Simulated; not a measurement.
Input (LC-wPBE/def2-TZVPD):

Input:
```yaml
crystal:
  periodic: [false, false, false]
  atoms:
    - {symbol: C, position_ang: [0.00665950, 1.54479392, 0.01509290]}
    - {symbol: C, position_ang: [1.17493834, 0.74565165, 0.01275948]}
    - {symbol: C, position_ang: [1.19231559, -0.65251117, -0.00079146]}
    - {symbol: C, position_ang: [-0.00587912, -1.36377009, -0.01332427]}
    - {symbol: C, position_ang: [-1.19789656, -0.64209902, -0.01185711]}
    - {symbol: C, position_ang: [-1.16846543, 0.75585990, 0.00191054]}
    - {symbol: H, position_ang: [2.15387681, 1.23679856, 0.02212182]}
    - {symbol: H, position_ang: [2.13917154, -1.19434108, -0.00165057]}
    - {symbol: H, position_ang: [-0.01056120, -2.44986618, -0.02393561]}
    - {symbol: H, position_ang: [-2.14938844, -1.17565942, -0.02150474]}
    - {symbol: H, position_ang: [-2.14313261, 1.25551703, 0.00222853]}
basis:
  gaussian:
    orbitals: def2-TZVPD
hamiltonian:
  xc: {name: LC-wPBE}
total_charge: -1
output: {forces: true}
```

End of the output:

```
the calculation of the forces begins
reference -6299.26377672 eV, -231.4936740002 hartree; 21, 21 occupied and 246, 246 virtual orbitals, 1299 factors
Total energy: -6299.26377672 eV, -231.4936740002 hartree
Atom 0 at     0.006659     1.544794     0.015093 Å, force    -0.001807    -0.419085    -0.004095 eV/Å
Atom 1 at     1.174938     0.745652     0.012759 Å, force    -0.216702    -0.169076    -0.002661 eV/Å
Atom 2 at     1.192316    -0.652511    -0.000791 Å, force    -0.368231     0.178894     0.000024 eV/Å
Atom 3 at    -0.005879    -1.363770    -0.013324 Å, force     0.001624     0.376791     0.003681 eV/Å
Atom 4 at    -1.197897    -0.642099    -0.011857 Å, force     0.369759     0.175679     0.003440 eV/Å
Atom 5 at    -1.168465     0.755860     0.001911 Å, force     0.215236    -0.170957    -0.000661 eV/Å
Atom 6 at     2.153877     1.236799     0.022122 Å, force    -0.055343    -0.007692    -0.000334 eV/Å
Atom 7 at     2.139172    -1.194341    -0.001651 Å, force    -0.030366     0.035015     0.000200 eV/Å
Atom 8 at    -0.010561    -2.449866    -0.023936 Å, force    -0.000113    -0.026144    -0.000255 eV/Å
Atom 9 at    -2.149388    -1.175659    -0.021505 Å, force     0.030667     0.034749     0.000482 eV/Å
Atom 10 at    -2.143133     1.255517     0.002229 Å, force     0.055274    -0.008174     0.000179 eV/Å
Dipole moment:    -0.005014    -1.163023    -0.011363 e Å
```
